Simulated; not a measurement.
Input:

Input:
```yaml
crystal:
  periodic: [false, false, false]
  atoms:
    - {symbol: C, position_ang: [-0.00031565, -0.01876434, 0.11346103]}
    - {symbol: C, position_ang: [-0.00366586, -0.21792541, 1.31771454]}
    - {symbol: C, position_ang: [0.00342830, 0.20380299, -1.23232147]}
    - {symbol: H, position_ang: [-0.00658048, -0.39119133, 2.36538959]}
    - {symbol: H, position_ang: [0.93286994, 0.33015230, -1.77073907]}
    - {symbol: H, position_ang: [-0.92297020, 0.25835959, -1.78777517]}
basis:
  gaussian:
    orbitals: cc-pVQZ
hamiltonian:
  xc: pbe
magnetization: {spin_polarized: true, initial_magnetization: 1}
correlation: {method: rpa, electrons: outside_noble_gas}
```

**Question.** Predict the final energy.

**Answer.** -116.06141 Eh (RPA@PBE/cc-pVQZ). The basis has 255 functions.
